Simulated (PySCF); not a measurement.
Structure with atom numbers: `[CH3:1][N:2]([CH3:3])[c:4]1[cH:5][cH:6][cH:7][cH:8][cH:9]1`. Each H is labelled by its parent atom.

[PySCF: structure optimised with PBE0-D3(BJ)/def2-SVP; shielding tensors at WP04/pcSseg-1 (GIAO); rapidly exchanging positions averaged; one computed conformer; relativity neglected; no solvent model]

Shifts are taken against calculated references (same method and geometry level): TMS for 13C and 1H; 15N vs NH3.

| atoms | nucleus | count | δ (ppm) |
| --- | --- | --- | --- |
| C1/C3 | 13C | 2 | ? |
| N2 | 15N | 1 | ? |
| C4 | 13C | 1 | 153.2 |
| H(C7) | 1H | 1 | 6.48 |
| C5/C9 | 13C | 2 | ? |
| C7 | 13C | 1 | 120.9 |
| H(C6)/H(C8) | 1H | 2 | 6.93 |
| C6/C8 | 13C | 2 | 134.1 |
| H(C1)/H(C3) | 1H | 6 | 2.80 |
| H(C5)/H(C9) | 1H | 2 | 6.16 |

**Question.** Fill in the missing shifts.

**Answer.** 
- C5/C9: 115.2 ppm, aromatic CH; resonance donation from the substituent shields this position
- C1/C3: 42.1 ppm, methyl carbon bonded to N; deshielded by the electronegative neighbour
- N2: 65.6 ppm, aniline-type nitrogen

Shifts are as computed. Against solution values, carbons near 30 ppm lie about +3 ppm off and those near 130 ppm about +5 ppm. Of 1211 compounds with measured shifts, 218 miss one by over three times the rms of a fit or turn the order of signals round; such compounds aren't used in these exercises. Experimental scales use liquid or dissolved standards, which lie at an offset from isolated NH3 (liquid NH3: subtract about 20 ppm).

The WP04/pcSseg-1 NMR shielding run behind this (20 atoms in its input) took 31 s of wall time on one thread (processor not recorded).
